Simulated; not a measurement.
Born–Oppenheimer molecular dynamics of CH$_{9}$PSi (12 atoms, charge 0, multiplicity 1). It starts at the highest image of a converged band. Of that band: Neighbouring images differ by up to 3.3 eV, so the band resolves the path poorly. A vibrational analysis at the climbing image gives one clearly imaginary mode, 1440i cm⁻¹: a first-order saddle point.

Computed with an electronic-structure code, RKS B3LYP/6-31G*.

| Item | Value |
| --- | --- |
| ensemble | NVE (velocity Verlet) |
| time step | 0.5 fs |
| steps asked | 200 |
| starting velocities drawn for | 300 K |
| seed | 8669 |

Frames 2.5 fs apart, positions in Å, forces in eV/Å.

Velocities at 55 fs (Å/ps):

```
Si -11.03 0.98 -16.58
C 12.14 -1.96 43.80
H 44.51 -1.71 22.42
H -18.36 10.84 40.53
H 2.39 5.32 45.13
H 20.51 16.26 -59.41
H -39.77 -31.96 -6.92
H -17.92 42.09 -17.22
P 4.43 -2.22 -4.53
H -17.23 15.40 -14.67
H 17.23 4.80 2.90
H 35.17 3.17 66.51
```

```xyz
12
Properties=species:S:1:pos:R:3:forces:R:3 time_fs=55 energy_less_start_eV=-2.733 T=2416
Si -0.898 0.058 -0.460 3.02 0.99 0.50
C 0.638 0.134 3.909 3.20 -1.90 -1.84
H 1.321 -0.200 4.711 -0.54 0.25 0.03
H 0.469 -0.765 3.254 0.25 0.71 0.36
H 1.180 0.898 3.316 -0.45 -0.23 0.22
H 0.008 1.011 0.331 0.22 -0.33 -0.91
H -0.945 0.536 -1.836 -0.20 -0.14 -0.54
H -0.292 -1.199 -0.135 0.42 -1.21 -0.40
P -2.505 0.473 0.814 -3.26 0.62 1.68
H -3.473 0.365 -0.201 -0.60 0.18 -0.16
H -2.932 -0.767 1.382 0.41 -0.11 -0.18
H -0.286 0.445 4.210 -2.46 1.17 1.24
12
Properties=species:S:1:pos:R:3:forces:R:3 time_fs=57.5 energy_less_start_eV=-2.856 T=2510
Si -0.922 0.062 -0.501 2.75 1.83 0.18
C 0.676 0.124 4.014 0.67 -0.33 -0.35
H 1.414 -0.199 4.767 -0.57 0.01 0.08
H 0.431 -0.722 3.363 0.21 -0.01 -0.06
H 1.174 0.906 3.433 -0.23 0.06 -0.16
H 0.063 1.041 0.156 -0.07 -0.35 -0.75
H -1.051 0.454 -1.877 -0.27 -0.02 -0.97
H -0.317 -1.146 -0.185 0.89 -2.23 -0.08
P -2.497 0.469 0.804 -3.74 1.08 1.10
H -3.526 0.409 -0.234 0.24 0.08 0.67
H -2.878 -0.762 1.384 0.19 -0.39 -0.15
H -0.263 0.485 4.413 -0.09 0.26 0.50
12
Properties=species:S:1:pos:R:3:forces:R:3 time_fs=60 energy_less_start_eV=-3.023 T=2639
Si -0.941 0.070 -0.541 3.17 0.26 -0.83
C 0.717 0.114 4.117 -1.89 1.52 1.26
H 1.475 -0.197 4.830 -0.13 -0.31 0.34
H 0.405 -0.679 3.469 -0.04 -0.69 -0.41
H 1.154 0.917 3.540 0.04 0.34 -0.39
H 0.114 1.051 -0.063 -0.17 -0.22 -0.43
H -1.172 0.369 -1.969 -0.18 -0.19 -0.17
H -0.295 -1.212 -0.244 0.08 -0.59 -0.30
P -2.496 0.466 0.796 -3.50 1.24 1.01
H -3.566 0.457 -0.229 0.58 -0.09 0.92
H -2.813 -0.777 1.377 0.03 -0.41 -0.19
H -0.252 0.541 4.644 2.02 -0.87 -0.79
12
Properties=species:S:1:pos:R:3:forces:R:3 time_fs=62.5 energy_less_start_eV=-3.203 T=2778
Si -0.953 0.078 -0.584 3.00 -1.33 -2.00
C 0.750 0.110 4.226 -1.62 1.47 0.59
H 1.528 -0.212 4.910 0.11 -0.37 0.09
H 0.379 -0.670 3.556 0.16 -0.12 0.22
H 1.135 0.944 3.627 0.05 -0.13 -0.05
H 0.156 1.048 -0.308 -0.16 -0.05 -0.09
H -1.304 0.274 -2.070 0.05 -0.25 0.83
H -0.268 -1.314 -0.319 -0.65 0.98 -0.38
P -2.502 0.465 0.790 -2.41 0.94 1.54
H -3.576 0.499 -0.173 0.21 -0.23 0.44
H -2.746 -0.816 1.357 -0.05 -0.06 -0.33
H -0.133 0.550 4.834 1.30 -0.85 -0.85
12
Properties=species:S:1:pos:R:3:forces:R:3 time_fs=65 energy_less_start_eV=-3.187 T=2766
Si -0.958 0.083 -0.630 2.23 -1.88 -2.55
C 0.776 0.113 4.338 1.12 -0.15 -1.40
H 1.585 -0.247 4.993 -0.02 -0.14 -0.55
H 0.361 -0.668 3.655 0.32 0.41 0.76
H 1.119 0.964 3.711 0.13 -0.52 0.28
H 0.188 1.042 -0.559 -0.24 0.01 0.18
H -1.433 0.165 -2.125 0.25 -0.11 1.17
H -0.277 -1.363 -0.416 -0.78 1.46 -0.20
P -2.513 0.467 0.788 -0.62 0.52 2.31
H -3.576 0.529 -0.093 -0.71 -0.28 -0.49
H -2.682 -0.858 1.318 -0.14 0.28 -0.41
H 0.053 0.515 4.982 -1.55 0.40 0.91
12
Properties=species:S:1:pos:R:3:forces:R:3 time_fs=67.5 energy_less_start_eV=-3.299 T=2853
Si -0.959 0.084 -0.683 1.26 -1.39 -2.42
C 0.807 0.116 4.443 1.37 -0.37 -0.65
H 1.642 -0.292 5.046 0.00 0.05 -0.74
H 0.361 -0.648 3.794 -0.07 0.01 0.38
H 1.113 0.957 3.809 0.30 -0.15 0.13
H 0.206 1.035 -0.800 -0.42 -0.04 0.39
H -1.547 0.050 -2.113 0.25 0.10 0.81
H -0.331 -1.329 -0.525 -0.41 0.94 0.13
P -2.525 0.469 0.790 0.41 0.41 2.18
H -3.615 0.542 -0.039 -0.85 -0.30 -0.76
H -2.626 -0.885 1.255 -0.24 0.29 -0.32
H 0.160 0.498 5.176 -1.60 0.46 0.88
12
Properties=species:S:1:pos:R:3:forces:R:3 time_fs=70 energy_less_start_eV=-3.327 T=2874
Si -0.957 0.083 -0.740 0.05 0.32 -1.77
C 0.844 0.117 4.547 -0.56 0.60 2.32
H 1.700 -0.334 5.057 0.22 0.09 -0.33
H 0.355 -0.628 3.955 -0.60 -0.57 -0.28
H 1.123 0.943 3.914 0.32 0.44 -0.20
H 0.198 1.026 -1.018 -0.52 -0.06 0.54
H -1.648 -0.060 -2.056 -0.02 0.25 -0.06
H -0.406 -1.245 -0.625 0.50 -0.78 0.53
P -2.537 0.473 0.796 0.07 0.61 1.02
H -3.698 0.536 -0.026 0.23 -0.33 -0.14
H -2.584 -0.896 1.173 -0.30 -0.01 -0.13
H 0.183 0.503 5.410 0.61 -0.56 -1.50
12
Properties=species:S:1:pos:R:3:forces:R:3 time_fs=72.5 energy_less_start_eV=-3.128 T=2722
Si -0.954 0.083 -0.801 -0.96 1.50 -1.03
C 0.878 0.121 4.660 -1.08 0.11 1.68
H 1.770 -0.371 5.049 0.17 0.12 0.07
H 0.319 -0.635 4.104 -0.17 0.10 -0.08
H 1.151 0.950 4.010 -0.03 0.16 0.00
H 0.161 1.014 -1.204 -0.39 0.04 0.55
H -1.751 -0.155 -2.001 -0.30 0.29 -0.72
H -0.452 -1.206 -0.694 1.15 -2.00 0.78
P -2.548 0.477 0.804 -0.23 0.61 0.12
H -3.769 0.511 -0.023 1.02 -0.24 0.29
H -2.560 -0.908 1.084 -0.28 -0.21 0.03
H 0.233 0.479 5.565 1.12 -0.50 -1.67
12
Properties=species:S:1:pos:R:3:forces:R:3 time_fs=75 energy_less_start_eV=-3.193 T=2769
Si -0.954 0.085 -0.864 -1.42 -0.32 -0.62
C 0.908 0.125 4.780 0.43 -1.22 -1.51
H 1.847 -0.400 5.043 -0.41 0.32 0.23
H 0.274 -0.636 4.247 0.51 0.77 0.14
H 1.177 0.965 4.107 -0.41 -0.35 0.37
H 0.101 1.004 -1.357 -0.08 0.25 0.41
H -1.868 -0.232 -1.984 0.01 0.35 -0.49
H -0.436 -1.271 -0.719 0.63 -0.36 0.58
P -2.560 0.483 0.812 0.10 0.12 -0.20
H -3.784 0.473 -0.005 0.97 -0.04 0.18
H -2.552 -0.929 0.995 -0.20 0.00 0.14
H 0.341 0.431 5.634 -0.12 0.48 0.77
12
Properties=species:S:1:pos:R:3:forces:R:3 time_fs=77.5 energy_less_start_eV=-3.006 T=2627
Si -0.957 0.086 -0.929 -1.88 -2.17 -0.26
C 0.940 0.123 4.894 1.37 -1.56 -2.88
H 1.902 -0.411 5.053 -0.58 0.26 0.41
H 0.255 -0.596 4.397 0.38 0.41 -0.14
H 1.180 0.964 4.224 -0.42 -0.10 0.21
H 0.036 1.010 -1.487 0.18 0.39 0.24
H -1.984 -0.289 -1.996 0.63 0.44 0.02
H -0.383 -1.358 -0.711 -0.03 1.33 0.17
P -2.571 0.488 0.820 1.05 -0.48 -0.07
H -3.744 0.431 0.022 0.12 0.16 -0.38
H -2.557 -0.950 0.915 -0.08 0.32 0.28
H 0.444 0.409 5.748 -0.75 0.98 2.40
12
Properties=species:S:1:pos:R:3:forces:R:3 time_fs=80 energy_less_start_eV=-2.909 T=2551
Si -0.964 0.083 -0.994 -1.97 -2.40 0.19
C 0.977 0.115 4.996 -0.42 0.29 1.05
H 1.926 -0.408 5.086 0.08 -0.19 0.48
H 0.255 -0.535 4.537 -0.39 -0.47 -0.48
H 1.159 0.959 4.351 -0.15 0.59 -0.22
H -0.020 1.037 -1.601 0.12 0.25 0.23
H -2.063 -0.320 -2.008 0.94 0.41 0.18
H -0.330 -1.371 -0.692 -0.30 1.79 -0.15
P -2.580 0.493 0.828 1.92 -0.71 0.03
H -3.698 0.400 0.026 -0.76 0.30 -0.91
H -2.565 -0.953 0.852 0.04 0.35 0.43
H 0.516 0.436 5.976 0.88 -0.22 -0.83
12
Properties=species:S:1:pos:R:3:forces:R:3 time_fs=82.5 energy_less_start_eV=-2.910 T=2553
Si -0.975 0.075 -1.058 -1.62 -1.26 0.69
C 1.013 0.107 5.101 -1.18 1.27 1.89
H 1.953 -0.415 5.146 0.38 -0.36 0.25
H 0.237 -0.497 4.653 -0.23 -0.46 -0.09
H 1.130 0.984 4.469 0.08 0.30 0.00
H -0.070 1.079 -1.702 -0.11 -0.07 0.37
H -2.089 -0.327 -2.011 0.71 0.19 -0.08
H -0.292 -1.281 -0.680 -0.19 1.25 -0.26
P -2.586 0.497 0.835 1.53 -0.57 -0.73
H -3.690 0.385 -0.020 -0.42 0.42 -0.50
H -2.572 -0.937 0.814 0.09 0.05 0.51
H 0.631 0.455 6.166 0.96 -0.74 -2.05
```

Of the whole run (100 fs, mean temperature of the second half 2604 K): The conserved energy stayed within 0.28 meV per atom of its start (net change -0.053 meV per atom), so the integration is sound. The kinetic energy rose, since the run started high on the potential surface and went downhill. It ends in pieces (CH4 + H5PSi), so much of that is their flight and rotation, not heat. A run of 0.1 ps of so small a system gives no equilibrium averages. The orbitals stay closed-shell, which can raise the energy where a bond breaks towards radicals; this wasn't checked here.

The run took 12 min on 1 thread of Arm Neoverse V1, with other jobs on the host, peak memory 0.14 GiB.
